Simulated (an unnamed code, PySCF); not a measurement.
Molecule: sum formula SiHCl2, net charge 0, doublet state. It need not be the lowest isomer of its formula. SMILES: [SiH](Cl)Cl
Geometry: optimised at B3LYP-D3(BJ)/def2-TZVP (unnamed code).


Wanted: enthalpy of formation at 298 K (from the atomisation energy, B3LYP-D3(BJ)/def2-TZVP harmonic zero-point and thermal terms from PySCF, and the atoms' enthalpies of formation in the G2/97 table, which holds older values for B and Si; no spin-orbit terms, and no core term in the frozen-core levels), in eV. Valence correlation only, unless marked. UHF or UKS for open shells. Spin-orbit coupling is left out. Non-relativistic unless marked X2C. The coupled-cluster limit lacks core correlation, which all-electron functionals hold. CBS(X,Y): correlation extrapolated as X^-3; Hartree-Fock from the larger set. The bracket is a focal-point correction in the basis named.

```tsv
level	program	enthalpy of formation at 298 K (eV)	minus last row
revPBE-D3(BJ)/def2-TZVPD	unnamed code + dftd3	-1.58	0.08
PBE0/STO-3G	unnamed code	-4.10	-2.44
MN15-D3(BJ)/def2-TZVPD	PySCF + dftd3	-1.90	-0.24
CAM-B3LYP-D3(BJ)/def2-TZVPD	unnamed code + dftd3	-1.50	0.16
B2PLYP-D4/def2-TZVPD	unnamed code + dftd4	-1.46	0.20
X2C-CCSD(T)/cc-pVTZ-DK	unnamed code	-1.00	0.66
RI-MP2/CBS(aug-cc-pV(T+d)Z,aug-cc-pV(Q+d)Z)+[CCSD(T)-MP2]/aug-cc-pV(T+d)Z	unnamed code	-1.66	0.00
```
